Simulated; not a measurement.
Reaction: C2H2BrF (1-bromo-1-fluoroethene, SMILES C(=C)(Br)F) → C2H2F (SMILES C=[C]F, doublet) + Br (doublet) (the Br-C bond breaks)
Each species at its own B3LYP-D3(BJ)/def2-TZVP minimum.

Total energies in hartree. UHF or UKS for unpaired electrons; spin-orbit terms are left out. Cores are frozen in correlated methods (noble-gas shells, and filled d and f shells in the p block). No relativity. Spin-orbit terms, left out, reach several kcal/mol for Br and I, and more for heavier atoms. The UHF reference of C2H2F (C=[C]F, doublet) is spin-contaminated (<S^2> up to 0.18 over the pure value in the sets run).

```tsv
species	HF/cc-pVTZ	CCSD(T)/cc-pVTZ	HF/cc-pVQZ	CCSD(T)/cc-pVQZ	CCSD(T)/cc-pVDZ	CCSDT(Q)/cc-pVDZ
1: C2H2BrF (1-bromo-1-fluoroethene, SMILES C=C(F)Br)	-2748.82709	-2749.61421	-2748.84337	-2749.69021	-2749.30335	-2749.30558
2: C2H2F (SMILES C=[C]F, doublet)	-176.30673	-176.88275	-176.32016	-176.93599	-176.70669	-176.70917
3: Br (doublet)	-2572.44509	-2572.60263	-2572.44802	-2572.62195	-2572.47590	-2572.47619
```

Question: Work out the bond dissociation energy (enthalpy at 298 K, B3LYP-D3(BJ) rigid-rotor harmonic-oscillator terms) in kJ/mol: take Hartree-Fock from cc-pVQZ, extrapolate the CCSD(T) correlation energy as X^-3 (X = 3, 4), and add CCSDT(Q) - CCSD(T) in cc-pVDZ. The further terms named in the bracket sum to -0.00214 hartree. 1 hartree = 2625.5 kJ/mol.

Answer: 
Species 1: correlation (64·(-0.84684) - 27·(-0.78712))/37 = -0.89042; step -0.00223; E1 = -2748.84337 + (-0.89042) + (-0.00223) = -2749.73602
Species 2: correlation (64·(-0.61583) - 27·(-0.57602))/37 = -0.64488; step -0.00248; E2 = -176.32016 + (-0.64488) + (-0.00248) = -176.96752
Species 3: correlation (64·(-0.17393) - 27·(-0.15754))/37 = -0.18589; step -0.00029; E3 = -2572.44802 + (-0.18589) + (-0.00029) = -2572.63420
-1·E1 +1·E2 +1·E3 -0.00214 = 0.13216 hartree = 347.0 kJ/mol.
